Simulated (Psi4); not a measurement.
# SiH2SF (SMILES F[SiH]S): CASSCF(5,5)/cc-pVDZ (density fitting, density fitting for correlation, nat orbs yes, sweep point 3), part 2 of 2

Psi4 1.11. Earlier steps stand in the parts before.

**3. The distorted shape, same level**

Contents of calc.dat:

```
memory 1600 mb

molecule {
  0 2
  F     -1.648290    -0.648491     1.111902
  Si    -1.035390    -0.289291    -0.325598
  S      1.400700     0.438500    -0.191800
  H     -1.027790    -1.537791    -1.137798
  H      1.142700     1.599500     0.435000
  symmetry c1
}

set {
  basis cc-pVDZ
  reference rohf
  puream true
  scf_type df
  restricted_docc [18]
  active [5]
  mcscf_type df
  mcscf_maxiter 80
  mcscf_r_convergence 0.0001
  mcscf_e_convergence 1e-06
  nat_orbs true
  maxiter 100
}

result, w = energy("casscf", return_wfn=True)
print_variables()
```

Started as:

```
$ psi4 -i calc.dat -o calc.out -n 1
```

calc.out:

```text
Psi4 1.11 release

   => Loading Basis Set <=

    Name: CC-PVDZ
    Role: ORBITAL
    Keyword: BASIS

         ---------------------------------------------------------
                                   SCF
                             ROHF Reference
                        1 Threads,   1525 MiB Core
         ---------------------------------------------------------

  ==> Geometry <==

    Molecular point group: c1
    Full point group: C1

    Geometry (in Angstrom), charge = 0, multiplicity = 2:

       Center              X                  Y                   Z               Mass
    ------------   -----------------  -----------------  -----------------  -----------------
         F           -1.458291988963    -0.570284690314     1.047989012291    18.998403162730
         SI          -0.845391988963    -0.211084690314    -0.389510987709    27.976926534650
         S            1.590698011037     0.516706309686    -0.255712987709    31.972071174400
         H           -0.837791988963    -1.459584690314    -1.201710987709     1.007825032230
         H            1.332698011037     1.677706309686     0.371087012291     1.007825032230

  Running in c1 symmetry.

  Rotational constants: A =      0.70794  B =      0.09771  C =      0.08839 [cm^-1]
  Rotational constants: A =  21223.58529  B =   2929.19924  C =   2649.78113 [MHz]
  Nuclear repulsion =  129.663328185989968

  Charge       = 0
  Multiplicity = 2
  Electrons    = 41
  Nalpha       = 21
  Nbeta        = 20

  ==> Algorithm <==

  SCF Algorithm Type is DF.
  DIIS enabled.
  MOM disabled.
  Fractional occupation disabled.
  Guess Type is SAD.
  Energy threshold   = 1.00e-08
  Density threshold  = 1.00e-08
  Integral threshold = 1.00e-12

  ==> Primary Basis <==

  Basis Set: CC-PVDZ
    Blend: CC-PVDZ
    Number of shells: 28
    Number of basis functions: 60
    Number of Cartesian functions: 63
    Spherical Harmonics?: true
    Max angular momentum: 2

   => Loading Basis Set <=

    Name: (CC-PVDZ AUX)
    Role: JKFIT
    Keyword: DF_BASIS_SCF

  ==> Integral Setup <==

  DFHelper Memory: AOs need 0.011 GiB; user supplied 1.118 GiB.
  SCF_SUBTYPE=INCORE selected. In-core MEM_DF algorithm will be used.
  Using in-core AOs.

  ==> MemDFJK: Density-Fitted J/K Matrices <==

    J tasked:                   Yes
    K tasked:                   Yes
    wK tasked:                   No
    Memory [MiB]:              1144
    Algorithm:                 Core
    Schwarz Cutoff:           1E-12
    Mask sparsity (%):       0.0000
    Fitting Condition:        1E-10

   => Auxiliary Basis Set <=

  Basis Set: (CC-PVDZ AUX)
    Blend: CC-PVDZ-JKFIT
    Number of shells: 114
    Number of basis functions: 340
    Number of Cartesian functions: 391
    Spherical Harmonics?: true
    Max angular momentum: 3

  Minimum eigenvalue in the overlap matrix is 2.3300526623E-02.
  Reciprocal condition number of the overlap matrix is 7.1551499929E-03.
    Using symmetric orthogonalization.

  ==> Pre-Iterations <==

  SCF Guess: Superposition of Atomic Densities via on-the-fly atomic UHF (no occupation information).

   -------------------------
    Irrep   Nso     Nmo
   -------------------------
     A         60      60
   -------------------------
    Total      60      60
   -------------------------

  ==> Iterations <==

                           Total Energy        Delta E     RMS |[F,P]|

   @DF-ROHF iter SAD:  -786.14372858238266   -7.86144e+02   0.00000e+00
   @DF-ROHF iter   1:  -787.01078844438268   -8.67060e-01   4.20214e-03 DIIS
   @DF-ROHF iter   2:  -787.05947719980543   -4.86888e-02   2.62929e-03 DIIS
   @DF-ROHF iter   3:  -787.08049440471780   -2.10172e-02   3.76362e-04 DIIS
   @DF-ROHF iter   4:  -787.08171363228905   -1.21923e-03   1.18951e-04 DIIS
   @DF-ROHF iter   5:  -787.08184970332888   -1.36071e-04   4.41955e-05 DIIS
   @DF-ROHF iter   6:  -787.08186661742980   -1.69141e-05   1.15856e-05 DIIS
   @DF-ROHF iter   7:  -787.08186839963639   -1.78221e-06   3.88252e-06 DIIS
   @DF-ROHF iter   8:  -787.08186861131173   -2.11675e-07   1.06017e-06 DIIS
   @DF-ROHF iter   9:  -787.08186863124808   -1.99364e-08   3.08223e-07 DIIS
   @DF-ROHF iter  10:  -787.08186863293633   -1.68825e-09   9.31937e-08 DIIS
   @DF-ROHF iter  11:  -787.08186863310732   -1.70985e-10   2.96461e-08 DIIS
   @DF-ROHF iter  12:  -787.08186863312471   -1.73941e-11   9.88603e-09 DIIS
  Energy and wave function converged.

  ==> Post-Iterations <==

    Orbital Energies [Eh]
    ---------------------

    Doubly Occupied:

       1A    -91.958387     2A    -68.897595     3A    -26.314104
       4A     -8.957512     5A     -6.639173     6A     -6.637919
       7A     -6.635864     8A     -6.234338     9A     -4.340867
      10A     -4.338915    11A     -4.338362    12A     -1.611793
      13A     -0.935437    14A     -0.772583    15A     -0.685829
      16A     -0.679238    17A     -0.610051    18A     -0.521315
      19A     -0.424434    20A     -0.371471

    Singly Occupied:

      21A     -0.179130

    Virtual:

      22A      0.099010    23A      0.137152    24A      0.171442
      25A      0.198761    26A      0.366922    27A      0.413074
      28A      0.430777    29A      0.471437    30A      0.509086
      31A      0.530890    32A      0.547004    33A      0.592968
      34A      0.617640    35A      0.706910    36A      0.737236
      37A      0.775630    38A      0.794169    39A      0.823340
      40A      0.860128    41A      0.871549    42A      0.929348
      43A      1.034290    44A      1.200697    45A      1.258805
      46A      1.527553    47A      1.567756    48A      1.569923
      49A      1.671871    50A      1.704857    51A      1.711144
      52A      1.749975    53A      2.155997    54A      2.351654
      55A      2.534475    56A      3.961841    57A      3.966088
      58A      4.014631    59A      4.027323    60A      4.241079

    Final Occupation by Irrep:
              A
    DOCC [    20 ]
    SOCC [     1 ]
    NA   [    21 ]
    NB   [    20 ]

  @DF-ROHF Final Energy:  -787.08186863312471

   => Energetics <=

    Nuclear Repulsion Energy =            129.6633281859899682
    One-Electron Energy =               -1349.2907122110723321
    Two-Electron Energy =                 432.5455153919576787
    Total Energy =                       -787.0818686331247136

Computation Completed

Properties will be evaluated at   0.000000,   0.000000,   0.000000 [a0]

Properties computed using the SCF density matrix

 Multipole Moments:

 ------------------------------------------------------------------------------------
     Multipole            Electronic (a.u.)      Nuclear  (a.u.)        Total (a.u.)
 ------------------------------------------------------------------------------------

 L = 1.  Multiply by 2.5417464519 to convert [e a0] to [Debye]
 Dipole X            :         -2.5987891            1.8631914           -0.7355976
 Dipole Y            :         -0.5454335            0.7514963            0.2060627
 Dipole Z            :          1.3232247           -1.7825494           -0.4593247
 Magnitude           :                                                    0.8913725

 ------------------------------------------------------------------------------------

	total time  =          1 seconds =       0.02 minutes
  Constructing Basis Sets for MCSCF...

   => Loading Basis Set <=

    Name: (CC-PVDZ AUX)
    Role: JKFIT
    Keyword: DF_BASIS_SCF

         ---------------------------------------------------------
                Multi-Configurational Self-Consistent Field
                            (a 'D E T C I' module)

         ---------------------------------------------------------

Warning: iopen=0,opentype!=closed. Making iopen=1

   ==> Parameters <==

    EX LEVEL       =        5      H0 BLOCKSIZE  =     1000
    VAL EX LEVEL   =        0      H0 GUESS SIZE =     1000
    H0COUPLINGSIZE =        0      H0 COUPLING   =       NO
    MAXITER        =       12      NUM PRINT     =       20
    NUM ROOTS      =        1      ICORE         =        1
    PRINT LVL      =        1      FCI           =      YES
    R CONV         = 1.00e-07      MIXED         =      YES
    E CONV         = 1.00e-06      MIXED4        =      YES
    R4S            =       NO      REPL OTF      =       NO
    DIAG METHOD    =      SEM      FOLLOW ROOT   =        0
    PRECONDITIONER = DAVIDSON      UPDATE        = DAVIDSON
    S              =   0.5000      Ms0           =       NO
    GUESS VECTOR   =  H0BLOCK      OPENTYPE      = HIGHSPIN
    COLLAPSE SIZE  =        1      HD AVG        = EVANGELISTI
    MAX NUM VECS   =       13      REF SYM       =     AUTO
    IOPEN        =      YES

    EX ALLOW       =  1  1  1  1  1
    STATE AVERAGE  =  0(1.00)

   ==> CI Orbital and Space information <==

   ------------------------------------
               Space    Total     A
   ------------------------------------
                 Nso       60    60
                 Nmo       60    60
               Ndocc       20    20
               Nsocc        1     1
   ------------------------------------
               MCSCF Spaces
   ------------------------------------
         Frozen DOCC        0     0
     Restricted DOCC       18    18
              Active        5     5
     Restricted UOCC       37    37
         Frozen UOCC        0     0
   ------------------------------------

   ==> Setting up CI strings <==

    There are 10 alpha and 10 beta strings
    The CI space requires 100 (1.00E+02) determinants and 1 blocks

   ==> Setting up DF-MCSCF integrals <==

  DFHelper Memory: AOs need 0.011 GiB; user supplied 1.192 GiB.
  SCF_SUBTYPE=INCORE selected. In-core MEM_DF algorithm will be used.
  Using in-core AOs.

  ==> MemDFJK: Density-Fitted J/K Matrices <==

    J tasked:                   Yes
    K tasked:                   Yes
    wK tasked:                   No
    Memory [MiB]:              1220
    Algorithm:                 Core
    Schwarz Cutoff:           1E-12
    Mask sparsity (%):       0.0000
    Fitting Condition:        1E-10

   => Auxiliary Basis Set <=

  Basis Set: (CC-PVDZ AUX)
    Blend: CC-PVDZ-JKFIT
    Number of shells: 114
    Number of basis functions: 340
    Number of Cartesian functions: 391
    Spherical Harmonics?: true
    Max angular momentum: 3

  DFHelper Memory: AOs need 0.011 GiB; user supplied 1.192 GiB.
  SCF_SUBTYPE=INCORE selected. In-core MEM_DF algorithm will be used.
  Using in-core AOs.

   ==> Starting DF-MCSCF iterations <==

           Iter         Total Energy       Delta E   Orb RMS    CI RMS  NCI NORB
   @DF-MCSCF  1:   -787.090098849088   -8.2302e-03  1.54e-03  3.21e-13    1    1  Initial CI
   @DF-MCSCF  2:   -787.106768852616   -1.6670e-02  1.83e-03  1.23e-06   10    1  TS
   @DF-MCSCF  3:   -787.109936155481   -3.1673e-03  8.65e-04  1.56e-06    9    1  TS
   @DF-MCSCF  4:   -787.110761147502   -8.2499e-04  4.68e-04  3.16e-07   10    1  TS, DIIS
   @DF-MCSCF  5:   -787.111116861336   -3.5571e-04  3.16e-04  1.71e-07   10    1  TS, DIIS
   @DF-MCSCF  6:   -787.111529384200   -4.1252e-04  2.14e-04  2.58e-07   10    1  TS, DIIS
   @DF-MCSCF  7:   -787.111814427129   -2.8504e-04  1.73e-04  6.17e-08   11    1  TS, DIIS
   @DF-MCSCF  8:   -787.112035212803   -2.2079e-04  1.12e-04  9.16e-08   10    1  TS, DIIS
   @DF-MCSCF  9:   -787.112191010764   -1.5580e-04  8.98e-05  3.86e-08   11    1  TS, DIIS
   @DF-MCSCF 10:   -787.112180234892    1.0776e-05  5.32e-05  8.65e-08    9    1  TS, DIIS
   @DF-MCSCF 11:   -787.112208187191   -2.7952e-05  4.10e-05  2.62e-08   11    1  TS, DIIS
   @DF-MCSCF 12:   -787.112213598889   -5.4117e-06  2.41e-05  3.23e-08   10    1  TS, DIIS
   @DF-MCSCF 13:   -787.112216609869   -3.0110e-06  9.28e-06  7.55e-09   11    1  TS, DIIS
   @DF-MCSCF 14:   -787.112217215311   -6.0544e-07  6.96e-06  7.29e-09   10    1  TS, DIIS

          @DF-MCSCF has converged!

   @DF-MCSCF Final Energy: -787.112217215311034

   Computing CI Natural Orbitals

   ==> Starting CI iterations <==

    H0 Block Eigenvalue = -787.11221722

    Simultaneous Expansion Method (Block Davidson Method)
    Using 1 initial trial vectors

     Iter   Root       Total Energy       Delta E      C RMS

   @CI  0:     0   -787.112217215311   -5.1948E+00   5.5951E-13
    Warning: Norm of correction (root 0) is < 1.0E-13
   @CI  1:     0   -787.112217215311   0.0000E+00   2.3754E-13 c

   ==> Energetics <==

    SCF energy =         -787.081868633124714
    Total MCSCF energy = -787.112217215311034

   ==> MCSCF root 0 information <==

    MCSCF Root 0 energy =  -787.112217215311261

   Active Space Natural occupation numbers:

         A   1.985803         A   1.958846         A   1.002879
         A   0.038432         A   0.014039

   The 20 most important determinants:

    *   1   -0.984901  (    0,    0)  19AX 20AX 21AA
    *   2   -0.105372  (    2,    3)  19AX 21AA 22AX
    *   3    0.051789  (    2,    1)  19AX 21AX 22AA
    *   4   -0.044847  (    6,    7)  20AX 21AA 23AX
    *   5   -0.039996  (    1,    1)  19AX 20AA 21AB 22AA
    *   6    0.038517  (    6,    3)  19AB 20AA 21AA 22AB 23AA
    *   7   -0.038040  (    0,    9)  19AA 20AA 21AA 22AB 23AB
    *   8    0.037678  (    2,    7)  19AA 20AB 21AA 22AA 23AB
    *   9   -0.036759  (    9,    0)  19AB 20AB 21AA 22AA 23AA
    *  10   -0.033174  (    5,    6)  19AX 21AA 23AX
    *  11    0.028917  (    1,    3)  19AX 20AA 22AX
    *  12   -0.023259  (    3,    4)  20AX 21AA 22AX
    *  13   -0.021814  (    1,    2)  19AA 20AX 21AB 22AA
    *  14    0.021307  (    0,    5)  19AA 20AA 21AX 22AB
    *  15   -0.020375  (    0,    3)  19AX 20AA 21AA 22AB
    *  16   -0.019621  (    2,    0)  19AX 20AB 21AA 22AA
    *  17   -0.019546  (    6,    1)  19AB 20AA 21AX 23AA
    *  18    0.014541  (    8,    0)  19AB 20AX 22AA 23AA
    *  19    0.014365  (    0,    8)  19AA 20AA 21AX 23AB
    *  20    0.013407  (    2,    2)  19AA 20AB 21AX 22AA

Properties will be evaluated at   0.000000,   0.000000,   0.000000 [a0]

Properties computed using the CASSCF density matrix

 Multipole Moments:

 ------------------------------------------------------------------------------------
     Multipole            Electronic (a.u.)      Nuclear  (a.u.)        Total (a.u.)
 ------------------------------------------------------------------------------------

 L = 1.  Multiply by 2.5417464519 to convert [e a0] to [Debye]
 Dipole X            :         -2.3817981            1.8631914           -0.5186067
 Dipole Y            :         -0.4806455            0.7514963            0.2708508
 Dipole Z            :          1.3460632           -1.7825494           -0.4364862
 Magnitude           :                                                    0.7299543

 ------------------------------------------------------------------------------------

  Variable Map:
  ----------------------------------------------------------------------------
  "CI CORRELATION ENERGY"        =>      -0.030348582187
  "CI ROOT 0 CORRELATION ENERGY" =>      -0.030348582187
  "CI ROOT 0 TOTAL ENERGY"       =>    -787.112217215311
  "CI TOTAL ENERGY"              =>    -787.112217215311
  "CURRENT CORRELATION ENERGY"   =>      -0.030348582187
  "CURRENT ENERGY"               =>    -787.112217215311
  "CURRENT REFERENCE ENERGY"     =>    -787.081868633125
  "DD SOLVATION ENERGY"          =>       0.000000000000
  "DETCI AVG DVEC NORM"          =>       0.000000000000
  "FCI CORRELATION ENERGY"       =>      -0.030348582187
  "FCI TOTAL ENERGY"             =>    -787.112217215311
  "HF KINETIC ENERGY"            =>     786.743448057857
  "HF POTENTIAL ENERGY"          =>   -1573.825316690981
  "HF TOTAL ENERGY"              =>    -787.081868633125
  "HF VIRIAL RATIO"              =>       2.000430153662
  "MCSCF TOTAL ENERGY"           =>    -787.112217215311
  "NUCLEAR REPULSION ENERGY"     =>     129.663328185990
  "ONE-ELECTRON ENERGY"          =>   -1349.290712211072
  "PCM POLARIZATION ENERGY"      =>       0.000000000000
  "PE ENERGY"                    =>       0.000000000000
  "SCF ITERATION ENERGY"         =>    -787.081868633125
  "SCF ITERATIONS"               =>      12.000000000000
  "SCF TOTAL ENERGY"             =>    -787.081868633125
  "TWO-ELECTRON ENERGY"          =>     432.545515391958

  Array Variable Map:
  ----------------------------------------------------------------------------
  "CASSCF DIPOLE"                =>      -0.518606684538 ... -0.436486190695 1 by 3
  "CURRENT DIPOLE"               =>      -0.735597617658 ... -0.459324694564 1 by 3
  "SCF DIPOLE"                   =>      -0.735597617658 ... -0.459324694564 1 by 3
  "SCF TOTAL ENERGIES"           =>    -786.143728582383 ... -787.081868633125 1 by 13

    Psi4 run time: 0:00:04.78
```

Run time: 6.3 s. Hardware: 1 thread of Intel Xeon Platinum 8259CL at 2.50GHz (Skylake/Cascade Lake), shared host; peak memory 0.24 GiB.

**4. Summary of results**

What follows sums up all 2 parts.

At CASSCF(5,5)/cc-pVDZ (density fitting, density fitting for correlation, nat orbs yes, sweep point 3):

```
                                                          quantity          value
                                         first shape: total energy  -787.13836 Eh
                   first shape: dipole moment (correlated density)         1.52 D
                                     distorted shape: total energy  -787.11222 Eh
               distorted shape: dipole moment (correlated density)         1.86 D
energy change with the Si2–S3 bond stretched from 2.122 to 2.546 Å       0.711 eV
```

In words: With the Si2–S3 bond stretched from 2.122 to 2.546 Å the energy rises by 0.71 eV (68.6 kJ/mol). The first shape isn't relaxed at this level, so the change isn't measured from a minimum.
